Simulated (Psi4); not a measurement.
# [BH3]− (SMILES [BH3-]) at UDSD-BLYP-D3(BJ)/aug-pcseg-1 (density fitting for correlation)

Aim: the vertical ionisation energy of [BH3]− at UDSD-BLYP-D3(BJ)/aug-pcseg-1 (density fitting for correlation), from 2 runs. 

The calculation is run with Psi4 1.11.

3 further runs of the same task are left out: 1 that didn't finish, 2 set aside as unsound or not needed.

**1. The molecule**

[BH3]− has 4 atoms, charge -1, and is taken as a doublet. As SMILES, `[BH3-]`. The coordinates come from a GFN2-xTB relaxation.

Bond lengths: B1–H2 1.254 Å, B1–H3 1.254 Å, B1–H4 1.254 Å. Angles: H2–B1–H3 111.5°, H2–B1–H4 111.5°, H3–B1–H4 111.5°.

**2. The energy at UDSD-BLYP-D3(BJ)/aug-pcseg-1 (density fitting for correlation)**

Contents of bh3.xyz:

```xyz
4
BH3
B      0.150430    -0.037330    -0.233800
H      0.917080     0.452560     0.628490
H     -0.279230    -1.161080     0.118390
H     -0.788270     0.745860    -0.513080
```

Contents of bh3_ase.py:

```python
import numpy as np
from ase.calculators.psi4 import Psi4
from ase.io import read

mol = read('bh3.xyz')
calc = Psi4(atoms=mol, method='dsd-blyp-d3bj2b', basis='aug-pcseg-1', memory='1600MB', num_threads=1, charge=-1, multiplicity=2, label='psi4-calc', reference='uks')
calc.psi4.set_options({'scf_type': 'direct', 'freeze_core': True})
mol.calc = calc

print(f'energy: {mol.get_potential_energy():.6f} eV')
```

Run with:

```sh
python bh3_ase.py
```

psi4-calc.dat:

```text
=> Loading Basis Set <=

    Name: AUG-PCSEG-1
    Role: ORBITAL
    Keyword: BASIS

   => DSD-BLYP-D3(BJ): Empirical Dispersion <=

        s6 =       0.500000
        s8 =       0.213000
        a1 =       0.000000
        a2 =       6.051900

         ---------------------------------------------------------
                                   SCF
                              UKS Reference
                        1 Threads,   1525 MiB Core
         ---------------------------------------------------------

  ==> Geometry <==

    Molecular point group: c1
    Full point group: C1

    Geometry (in Angstrom), charge = -1, multiplicity = 2:

       Center              X                  Y                   Z               Mass
    ------------   -----------------  -----------------  -----------------  -----------------
         B            0.043214415134    -0.010724782058    -0.067165446866    11.009305360000
         H            0.809864415134     0.479165217942     0.795124553134     1.007825032230
         H           -0.386445584866    -1.134474782058     0.285024553134     1.007825032230
         H           -0.895485584866     0.772465217942    -0.346445446866     1.007825032230

  Running in c1 symmetry.

  Rotational constants: A =      6.75522  B =      6.75014  C =      3.89389 [cm^-1]
  Rotational constants: A = 202516.28132  B = 202364.18234  C = 116735.86038 [MHz]
  Nuclear repulsion =    7.097351203864816

  Charge       = -1
  Multiplicity = 2
  Electrons    = 9
  Nalpha       = 5
  Nbeta        = 4

  ==> Algorithm <==

  SCF Algorithm Type is DIRECT.
  DIIS enabled.
  MOM disabled.
  Fractional occupation disabled.
  Guess Type is SAD.
  Energy threshold   = 1.00e-06
  Density threshold  = 1.00e-06
  Integral threshold = 1.00e-12

  ==> Primary Basis <==

  Basis Set: AUG-PCSEG-1
    Blend: AUG-PCSEG-1
    Number of shells: 24
    Number of basis functions: 50
    Number of Cartesian functions: 52
    Spherical Harmonics?: true
    Max angular momentum: 2

  ==> DFT Potential <==

   => LibXC <=

    Version 7.1.2

   => Composite Functional: DSD-BLYP-D3BJ2B <=

    DSD-BLYP SCS Double Hybrid XC Functional (not dispersion corrected)

    Deriv               =              1
    GGA                 =           TRUE
    Meta                =          FALSE

    Exchange Hybrid     =           TRUE
    MP2 Hybrid          =           TRUE

   => Exchange Functionals <=

    0.2500     XC_GGA_X_B88

   => Exact (HF) Exchange <=

    0.7500               HF

   => Correlation Functionals <=

    0.5300     XC_GGA_C_LYP

   => MP2 Correlation <=

    MP2 SCS Hybrid      =           TRUE
    MP2 OS Alpha        =       0.460000
    MP2 SS Alpha        =       0.600000

   => LibXC Density Thresholds  <==

    XC_GGA_C_LYP:  1.00E-14
    XC_GGA_X_B88:  1.00E-15

   => Molecular Quadrature <=

    Radial Scheme          =       TREUTLER
    Pruning Scheme         =           NONE
    Nuclear Scheme         =       TREUTLER

    Blocking Scheme        =         OCTREE
    BS radius alpha        =              1
    Pruning alpha          =              1
    Radial Points          =             75
    Spherical Points       =            302
    Total Points           =          88735
    Total Blocks           =            708
    Max Points             =            256
    Max Functions          =             50
    Weights Tolerance      =       1.00E-15

   => Loading Basis Set <=

    Name: (AUG-PCSEG-1 AUX)
    Role: JKFIT
    Keyword: DF_BASIS_SCF

  Starting with a DF guess...

  ==> Integral Setup <==

  DFHelper Memory: AOs need 0.003 GiB; user supplied 0.989 GiB.
  SCF_SUBTYPE=INCORE selected. In-core MEM_DF algorithm will be used.
  Using in-core AOs.

  ==> MemDFJK: Density-Fitted J/K Matrices <==

    J tasked:                   Yes
    K tasked:                   Yes
    wK tasked:                   No
    Memory [MiB]:              1012
    Algorithm:                 Core
    Schwarz Cutoff:           1E-12
    Mask sparsity (%):       0.0000
    Fitting Condition:        1E-10

   => Auxiliary Basis Set <=

  Basis Set: (AUG-PCSEG-1 AUX)
    Blend: DEF2-UNIVERSAL-JKFIT
    Number of shells: 43
    Number of basis functions: 129
    Number of Cartesian functions: 149
    Spherical Harmonics?: true
    Max angular momentum: 4

  Cached 100.0% of DFT collocation blocks in 0.128 [GiB].

  Minimum eigenvalue in the overlap matrix is 1.1593282071E-03.
  Reciprocal condition number of the overlap matrix is 1.6129966967E-04.
    Using symmetric orthogonalization.

  ==> Pre-Iterations <==

  SCF Guess: Superposition of Atomic Densities via on-the-fly atomic UHF (no occupation information).

   -------------------------
    Irrep   Nso     Nmo
   -------------------------
     A         50      50
   -------------------------
    Total      50      50
   -------------------------

  ==> Iterations <==

                           Total Energy        Delta E     RMS |[F,P]|

   @DF-UKS iter SAD:   -25.77204151412030   -2.57720e+01   0.00000e+00
   @DF-UKS iter   1:   -26.36452729965108   -5.92486e-01   6.65703e-03 ADIIS/DIIS
   @DF-UKS iter   2:   -26.44045043615205   -7.59231e-02   3.43421e-03 ADIIS/DIIS
   @DF-UKS iter   3:   -26.46447113015803   -2.40207e-02   2.69176e-04 ADIIS/DIIS
   @DF-UKS iter   4:   -26.46497254930539   -5.01419e-04   1.18312e-04 ADIIS/DIIS
   @DF-UKS iter   5:   -26.46510061009993   -1.28061e-04   4.99572e-05 DIIS
   @DF-UKS iter   6:   -26.46514301856300   -4.24085e-05   2.17481e-05 DIIS
   @DF-UKS iter   7:   -26.46515325411828   -1.02356e-05   8.68492e-06 DIIS
   @DF-UKS iter   8:   -26.46515476480124   -1.51068e-06   2.16252e-06 DIIS
   @DF-UKS iter   9:   -26.46515482558132   -6.07801e-08   5.89875e-07 DIIS

  DF guess converged.

  ==> DirectJK: Integral-Direct J/K Matrices <==

    J tasked:                  Yes
    K tasked:                  Yes
    wK tasked:                  No
    Integrals threads:           1
    Screening Type:           CSAM
    Screening Cutoff:        1E-12
    Incremental Fock:           No

   @UKS iter  10:   -26.46511938988321   -2.64651e+01   5.41964e-06 DIIS
   @UKS iter  11:   -26.46511969400606   -3.04123e-07   2.77737e-06 DIIS
   @UKS iter  12:   -26.46511976678473   -7.27787e-08   1.29121e-06 DIIS
   @UKS iter  13:   -26.46511980349819   -3.67135e-08   1.01594e-06 DIIS
   @UKS iter  14:   -26.46511982437427   -2.08761e-08   3.31920e-07 DIIS
  Energy and wave function converged.

  ==> Post-Iterations <==

   Electrons on quadrature grid:
      Nalpha   =    4.9999868544 ; deviation = -1.315e-05
      Nbeta    =    4.0000001478 ; deviation = 1.478e-07
      Ntotal   =    8.9999870021 ; deviation = -1.300e-05

   @Spin Contamination Metric:   3.336447410E-03
   @S^2 Expected:                7.500000000E-01
   @S^2 Observed:                7.533364474E-01
   @S   Expected:                5.000000000E-01
   @S   Observed:                5.000000000E-01

    Orbital Energies [Eh]
    ---------------------

    Alpha Occupied:

       1A     -7.092337     2A     -0.399775     3A     -0.183312
       4A     -0.183160     5A      0.001387

    Alpha Virtual:

       6A      0.139813     7A      0.153825     8A      0.153842
       9A      0.178503    10A      0.193561    11A      0.193575
      12A      0.275427    13A      0.334560    14A      0.338206
      15A      0.338228    16A      0.353027    17A      0.353048
      18A      0.395624    19A      0.395644    20A      0.418924
      21A      0.438366    22A      0.458899    23A      0.458904
      24A      0.460141    25A      0.477950    26A      0.477980
      27A      0.573416    28A      0.574380    29A      0.574484
      30A      0.796997    31A      0.836997    32A      0.837030
      33A      0.963744    34A      1.275971    35A      1.282009
      36A      1.282226    37A      1.780911    38A      1.781023
      39A      1.976519    40A      2.107875    41A      2.108205
      42A      2.317767    43A      2.522747    44A      2.523103
      45A      2.632840    46A      2.862819    47A      2.863149
      48A      3.228680    49A      3.516739    50A      3.517259

    Beta Occupied:

       1A     -7.083000     2A     -0.369733     3A     -0.177898
       4A     -0.177747

    Beta Virtual:

       5A      0.139529     6A      0.153409     7A      0.153424
       8A      0.162398     9A      0.192050    10A      0.192064
      11A      0.268151    12A      0.290737    13A      0.349284
      14A      0.349505    15A      0.349533    16A      0.353904
      17A      0.353928    18A      0.396240    19A      0.396261
      20A      0.435240    21A      0.458518    22A      0.459133
      23A      0.460741    24A      0.460746    25A      0.480772
      26A      0.480799    27A      0.583850    28A      0.587609
      29A      0.587725    30A      0.839775    31A      0.842603
      32A      0.842638    33A      0.979688    34A      1.285142
      35A      1.285379    36A      1.285987    37A      1.801814
      38A      1.801941    39A      2.015257    40A      2.115869
      41A      2.116190    42A      2.316331    43A      2.530787
      44A      2.531151    45A      2.639925    46A      2.867262
      47A      2.867591    48A      3.232102    49A      3.520989
      50A      3.521510

    Final Occupation by Irrep:
              A
    DOCC [     4 ]
    SOCC [     1 ]
    NA   [     5 ]
    NB   [     4 ]

  @UKS Final Energy:   -26.46511982437427

   => Energetics <=

    Nuclear Repulsion Energy =              7.0973512038648163
    One-Electron Energy =                 -50.4718978370416238
    Two-Electron Energy =                  18.2819985726641363
    DFT Exchange-Correlation Energy =      -1.3720839766033015
    Empirical Dispersion Energy =          -0.0004877872583002
    VV10 Nonlocal Energy =                  0.0000000000000000
    Total Energy =                        -26.4651198243742733

  UHF NO Occupations:
  HONO-2 :    3  A 1.9997400
  HONO-1 :    4  A 1.9988508
  HONO-0 :    5  A 1.0000000
  LUNO+0 :    6  A 0.0011492
  LUNO+1 :    7  A 0.0002600
  LUNO+2 :    8  A 0.0002594
  LUNO+3 :    9  A 0.0000003

Computation Completed

Properties will be evaluated at   0.000000,   0.000000,   0.000000 [a0]

Properties computed using the SCF density matrix

 Multipole Moments:

 ------------------------------------------------------------------------------------
     Multipole            Electronic (a.u.)      Nuclear  (a.u.)        Total (a.u.)
 ------------------------------------------------------------------------------------

 L = 1.  Multiply by 2.5417464519 to convert [e a0] to [Debye]
 Dipole X            :          0.2304606           -0.4837598           -0.2532992
 Dipole Y            :         -0.0570546            0.1200576            0.0630030
 Dipole Z            :         -0.3563664            0.7518775            0.3955111
 Magnitude           :                                                    0.4738765

 ------------------------------------------------------------------------------------

	total time  =          4 seconds =       0.07 minutes

   => Loading Basis Set <=

    Name: (AUG-PCSEG-1 AUX)
    Role: RIFIT
    Keyword: DF_BASIS_MP2

	 --------------------------------------------------------
	                          DF-MP2
	      2nd-Order Density-Fitted Moller-Plesset Theory
	              UMP2 Wavefunction,   1 Threads

	 --------------------------------------------------------

	 --------------------------------------------------------
	                 NBF =    50, NAUX =   133
	 --------------------------------------------------------
	   CLASS    FOCC     OCC    AOCC    AVIR     VIR    FVIR
	   ALPHA       1       5       4      45      45       0
	    BETA       1       4       3      46      46       0
	 --------------------------------------------------------

	-----------------------------------------------------------
	 ==================> DF-MP2 Energies <====================
	-----------------------------------------------------------
	 Reference Energy          =     -26.4651198243742733 [Eh]
	 Singles Energy            =      -0.0000000000000000 [Eh]
	 Same-Spin Energy          =      -0.0203469270430572 [Eh]
	 Opposite-Spin Energy      =      -0.1024775858088292 [Eh]
	 Correlation Energy        =      -0.1228245128518864 [Eh]
	 Total Energy              =     -26.5879443372261584 [Eh]
	-----------------------------------------------------------
	 ================> DF-SCS-MP2 Energies <==================
	-----------------------------------------------------------
	 SCS Same-Spin Scale       =       0.6000000000000000 [-]
	 SCS Opposite-Spin Scale   =       0.4600000000000000 [-]
	 SCS Same-Spin Energy      =      -0.0122081562258343 [Eh]
	 SCS Opposite-Spin Energy  =      -0.0471396894720615 [Eh]
	 SCS Correlation Energy    =      -0.1297554119849475 [Eh]
	 SCS Total Energy          =     -26.5948752363592220 [Eh]
	-----------------------------------------------------------

    DSD-BLYP-D3BJ2B Energy Summary
    ------------------------------
    DFT Reference Energy                  =   -26.4651198243742733
    Scaled MP2 Correlation                =    -0.0593478456978958
    @Final double-hybrid DFT total energy =   -26.5244676700721698

	total time  =          0 seconds =       0.00 minutes
```

The script printed:

```text
energy: -721.767529 eV
```

Run time: 6.3 s. Hardware: 1 thread of Intel Xeon Platinum 8488C (Sapphire Rapids), shared host; peak memory 0.35 GiB.

[end of part 1 of 2]
